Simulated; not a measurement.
Born–Oppenheimer molecular dynamics of CH6BF (9 atoms, charge 0, multiplicity 1). It starts at the highest image of a converged band. Of that band: Neighbouring images differ by up to 1.4 eV, so the band resolves the path poorly. A vibrational analysis at the climbing image gives one clearly imaginary mode, 799i cm⁻¹: a first-order saddle point.

All numbers below come from an electronic-structure code, RKS PBE-D4/def2-SVP.

* ensemble: NVE (velocity Verlet)
* time step: 0.5 fs
* steps asked: 200
* starting velocities drawn for: 100 K
* seed: 3848

First frame:

```xyz
9
Properties=species:S:1:pos:R:3
B -0.013 -0.357 -0.038
H 0.254 0.487 0.957
H 1.022 -0.607 -0.622
C -1.370 -0.039 -0.761
H -1.645 -0.867 -1.449
H -2.221 0.140 -0.075
H -1.249 0.866 -1.396
F -0.213 -1.548 1.151
H 0.066 -0.479 1.432
```

(1) How far do the bonds stretch over the last three quarters of this one trajectory? (Pairs bonded in most of those frames.)

## Answers

(1) 
```
 bond  mean (Å)  spread (Å)  shortest  longest
B1–H2     1.228       0.013      1.21     1.26
B1–H3     1.220       0.004      1.21     1.23
B1–C4     1.566       0.018      1.54     1.60
C4–H5     1.109       0.008      1.10     1.12
C4–H6     1.109       0.013      1.09     1.13
C4–H7     1.118       0.002      1.11     1.12
F8–H9     0.940       0.010      0.92     0.96
```

Mean temperature of the second half: 93 K. The conserved energy stayed within 0.036 meV per atom of its start (net change 0.027 meV per atom), so the integration is sound. A run of 0.1 ps of so small a system gives no equilibrium averages. The orbitals stay closed-shell, which can raise the energy where a bond breaks towards radicals; this wasn't checked here.

Run time: 2.9 min on 1 thread of Intel(R) Xeon(R) 6975P-C (Granite Rapids), on a shared host, peak memory 0.14 GiB.
